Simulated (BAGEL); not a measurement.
# CH2FO (SMILES [O]CF): UHF/3-21G (density fitting with qzvpp-jkfit)

What is the vertical electron affinity of CH2FO at UHF/3-21G (density fitting with qzvpp-jkfit)? 

The results are computed with BAGEL 1.2.2.

## (1) Starting point

CH2FO has 5 atoms, charge 0, and is taken as a doublet. SMILES: `[O]CF`. The shape is that of a PBE0-D4/def2-TZVP optimisation.

Bond lengths: O1–C2 1.303 Å, C2–F3 1.376 Å, C2–H4 1.109 Å, C2–H5 1.109 Å. Angles: O1–C2–F3 115.4°, O1–C2–H4 109.4°, O1–C2–H5 109.4°, F3–C2–H4 107.5°, F3–C2–H5 107.5°, H4–C2–H5 107.3°.

## (2) A single-point energy at UHF/3-21G (density fitting with qzvpp-jkfit)

The input, job.json:

```json
{ "bagel": [

{
  "title": "molecule",
  "basis": "3-21g",
  "df_basis": "qzvpp-jkfit",
  "angstrom": "true",
  "geometry": [
    { "atom": "O", "xyz": [      -1.122700,       0.202700,       0.610000 ] },
    { "atom": "C", "xyz": [      -0.009600,      -0.012300,      -0.033000 ] },
    { "atom": "F", "xyz": [       1.105500,      -0.174700,       0.757200 ] },
    { "atom": "H", "xyz": [      -0.112900,      -0.924800,      -0.655200 ] },
    { "atom": "H", "xyz": [       0.189500,       0.835500,      -0.720300 ] }
  ]
},

{ "title": "uhf", "charge": 0, "nopen": 1 },

{ "title": "print", "file": "orbitals.molden", "orbitals": "true" }

]}
```

Launch:

```console
$ BAGEL_NUM_THREADS=1 BAGEL job.json > job.out
```

Standard output:

```text
* using 1 threads per process

  ===============================================================
  ===============================================================

  *** Geometry ***

  { "atom" : "O", "xyz" : [     -2.121596,      0.383047,      1.152733 ] },
  { "atom" : "C", "xyz" : [     -0.018141,     -0.023244,     -0.062361 ] },
  { "atom" : "F", "xyz" : [      2.089092,     -0.330135,      1.430901 ] },
  { "atom" : "H", "xyz" : [     -0.213350,     -1.747619,     -1.238149 ] },
  { "atom" : "H", "xyz" : [      0.358103,      1.578866,     -1.361170 ] },

  Number of auxiliary basis functions:      265

  Since a DF basis is specified, we compute 2- and 3-index integrals:
    o Being stored without compression. Storage requirement is 0.002 GB

  Number of basis functions:       31
  Number of electrons      :       25

    * METHOD: MOLECULE                             0.12

  *** Open-shell HF ***

  === Nuclear Repulsion ===
    72.1247323169

      * DIIS with orbital gradients will be used.

  === UHF iteration (3-21g) ===
      0       -211.87481296          0.08960773           0.02
      1       -212.01480220          0.06316239           0.02
      2       -212.07792326          0.03573311           0.02
      3       -212.10489170          0.00721560           0.02
      4       -212.11089975          0.00180312           0.02
      5       -212.11104487          0.00057497           0.02
      6       -212.11108381          0.00021780           0.02
      7       -212.11109693          0.00003751           0.02
      8       -212.11109982          0.00001846           0.02
      9       -212.11110130          0.00000919           0.02
     10       -212.11110169          0.00000464           0.02
     11       -212.11110179          0.00000141           0.02
     12       -212.11110180          0.00000048           0.02
     13       -212.11110180          0.00000018           0.02
     14       -212.11110180          0.00000005           0.02
     15       -212.11110180          0.00000004           0.02
     16       -212.11110180          0.00000003           0.02
     17       -212.11110180          0.00000002           0.02
     18       -212.11110180          0.00000002           0.02
     19       -212.11110180          0.00000002           0.02
     20       -212.11110180          0.00000001           0.02
     21       -212.11110180          0.00000001           0.02
    * SCF iteration converged.

    * S^2 (UHF) is 0.7576

    * Permanent dipole moment:
           (    0.090088,     0.018413,     0.916762) a.u.

    * METHOD: UHF                                  0.54

    * METHOD: PRINT                                0.00

  ===============================================================
```

Wall time 1.2 s (1 thread of Intel Xeon at 2.50GHz (Skylake/Cascade Lake), shared host); peak memory 0.08 GiB.

## (3) The singlet anion

Changes to job.json since step 2:

```diff
@@ -6,3 +6,3 @@
   "df_basis": "qzvpp-jkfit",
-  "angstrom": "true",
+  "angstrom": true,
   "geometry": [
@@ -16,5 +16,12 @@
 
-{ "title": "uhf", "charge": 0, "nopen": 1 },
+{
+  "title": "hf",
+  "charge": -1
+},
 
-{ "title": "print", "file": "orbitals.molden", "orbitals": "true" }
+{
+  "title": "print",
+  "file": "orbitals.molden",
+  "orbitals": true
+}
```

Launch:

```console
$ BAGEL_NUM_THREADS=1 BAGEL job.json > job.out
```

Standard output:

```text
* using 1 threads per process

  ===============================================================
  ===============================================================

  *** Geometry ***

  { "atom" : "O", "xyz" : [     -2.121596,      0.383047,      1.152733 ] },
  { "atom" : "C", "xyz" : [     -0.018141,     -0.023244,     -0.062361 ] },
  { "atom" : "F", "xyz" : [      2.089092,     -0.330135,      1.430901 ] },
  { "atom" : "H", "xyz" : [     -0.213350,     -1.747619,     -1.238149 ] },
  { "atom" : "H", "xyz" : [      0.358103,      1.578866,     -1.361170 ] },

  Number of auxiliary basis functions:      265

  Since a DF basis is specified, we compute 2- and 3-index integrals:
    o Being stored without compression. Storage requirement is 0.002 GB

  Number of basis functions:       31
  Number of electrons      :       25

    * METHOD: MOLECULE                             0.10

  *** RHF ***

  === Nuclear Repulsion ===
    72.1247323169

      * DIIS with orbital gradients will be used.

  === RHF iteration (3-21g) ===
      0       -211.90642982          0.04730257           0.01
      1       -212.02541467          0.02838038           0.01
      2       -212.08249293          0.00258121           0.01
      3       -212.08316752          0.00098892           0.01
      4       -212.08327105          0.00028049           0.01
      5       -212.08328247          0.00009358           0.01
      6       -212.08328395          0.00003452           0.01
      7       -212.08328416          0.00000500           0.01
      8       -212.08328416          0.00000258           0.01
      9       -212.08328416          0.00000071           0.01
     10       -212.08328416          0.00000019           0.01
     11       -212.08328416          0.00000006           0.01
     12       -212.08328416          0.00000002           0.01
     13       -212.08328416          0.00000001           0.01
    * SCF iteration converged.

    * Permanent dipole moment:
           (   -1.074875,     0.203747,     0.511888) a.u.

    * METHOD: HF                                   0.26

    * METHOD: PRINT                                0.00

  ===============================================================
```

It took 0.94 s on 1 thread of Intel Xeon at 2.50GHz (Skylake/Cascade Lake), shared host; peak memory 0.08 GiB.

## (4) Outcome

Level: UHF/3-21G (density fitting with qzvpp-jkfit).

| quantity | value |
| --- | --- |
| doublet CH2FO: total energy | -212.11110 Eh |
| doublet CH2FO: dipole moment | 2.34 D |
| doublet CH2FO: ⟨S²⟩ | 0.758 |
| singlet anion: total energy | -212.08328 Eh |
| singlet anion: HOMO energy | -1.62 eV |
| singlet anion: LUMO energy | 14.35 eV |
| singlet anion: HOMO–LUMO gap (to an unbound level, set by the basis) | 15.97 eV |
| vertical electron affinity (to the singlet anion) | -0.757 eV |

**Reading.** The anion lies 0.76 eV (73.0 kJ/mol) above the neutral: the electron isn't bound at this level, and such a value depends on the basis. Without diffuse functions anions come out too high. Hartree–Fock misses the correlation that binds many anions.
